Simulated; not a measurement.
Program: an electronic-structure code.

The input (input.yaml):

```yaml
crystal:
  periodic: [false, false, false]
  atoms:
    - { symbol: C, position_ang: [-2.55291, -0.613916, -0.457566] }
    - { symbol: C, position_ang: [-1.185897, -0.858629, 0.176512] }
    - { symbol: C, position_ang: [-0.187705, 0.256724, -0.127012] }
    - { symbol: C, position_ang: [1.185474, 0.110064, 0.536389] }
    - { symbol: C, position_ang: [2.030294, 1.373478, 0.388445] }
    - { symbol: S, position_ang: [2.110971, -1.38126, -0.027587] }
    - { symbol: H, position_ang: [-2.999138, 0.317941, -0.099335] }
    - { symbol: H, position_ang: [-2.477435, -0.547269, -1.546494] }
    - { symbol: H, position_ang: [-3.24483, -1.425725, -0.222813] }
    - { symbol: H, position_ang: [-0.786543, -1.81292, -0.17076] }
    - { symbol: H, position_ang: [-1.301083, -0.950355, 1.262196] }
    - { symbol: H, position_ang: [-0.053783, 0.350733, -1.210577] }
    - { symbol: H, position_ang: [-0.611528, 1.210173, 0.20945] }
    - { symbol: H, position_ang: [1.043059, -0.092526, 1.600989] }
    - { symbol: H, position_ang: [1.509642, 2.230477, 0.824567] }
    - { symbol: H, position_ang: [2.992457, 1.262422, 0.887761] }
    - { symbol: H, position_ang: [2.218078, 1.597323, -0.664843] }
    - { symbol: H, position_ang: [2.273376, -1.015334, -1.307322] }
basis:
  gaussian: { orbitals: cc-pVDZ }
hamiltonian:
  xc: hf
neb:
  order_check: false
  images: 9
  f_tol: 0.03
  max_iterations: 8
  initial_path: linear
  final_atoms:
    - { symbol: C, position_ang: [-2.54471122, -0.57193431, -0.43232836] }
    - { symbol: C, position_ang: [-1.16937769, -0.73833091, 0.21056824] }
    - { symbol: C, position_ang: [-0.18840226, 0.36767733, -0.18309614] }
    - { symbol: C, position_ang: [1.14625731, 0.36851976, 0.53844716] }
    - { symbol: C, position_ang: [1.96077705, 1.6400758, 0.36893814] }
    - { symbol: S, position_ang: [2.13464765, -1.02338891, 0.37187631] }
    - { symbol: H, position_ang: [-3.00737807, 0.37246742, -0.13323024] }
    - { symbol: H, position_ang: [-2.4755767, -0.57533263, -1.52371326] }
    - { symbol: H, position_ang: [-3.21949391, -1.37987313, -0.13944468] }
    - { symbol: H, position_ang: [-0.77314771, -1.71951355, -0.07679992] }
    - { symbol: H, position_ang: [-1.26808922, -0.75088102, 1.29987299] }
    - { symbol: H, position_ang: [-0.07146485, 0.36156095, -1.28299165] }
    - { symbol: H, position_ang: [-0.65850617, 1.32960267, 0.04873894] }
    - { symbol: H, position_ang: [1.38141511, -2.02806545, 0.84184383] }
    - { symbol: H, position_ang: [1.42868698, 2.46738153, 0.84780086] }
    - { symbol: H, position_ang: [2.93710847, 1.56868084, 0.85561194] }
    - { symbol: H, position_ang: [2.13314705, 1.94200325, -0.67744819] }
    - { symbol: H, position_ang: [2.2166072, -1.61924866, -0.88264598] }
  optimiser: quickmin
```

Command:

```bash
$ dft run input.yaml --threads 2 --pin off --max-ram 3072MiB --backend cpu --events-out ev --progress --plain --runs-dir out
```

Question: What does the program answer?

Answer: The program refused the input.

```
Error: YAML parse error: error: line 51 column 14: unknown variant `quickmin`, expected one of quadratic_models, fire, lbfgs
  --> <input>:51:14
   |
49 |     - { symbol: H, position_ang: [2.13314705, 1.94200325, -0.67744819] }
50 |     - { symbol: H, position_ang: [2.2166072, -1.61924866, -0.88264598] }
51 |   optimiser: quickmin
   |              ^ unknown variant `quickmin`, expected one of quadratic_models, fire, lbfgs
```

The run behind this (18 atoms in its input) lasted 0.03 s of wall time on 2 threads of Arm Neoverse V1. The host was shared, so the time is rough. The program was a development build.
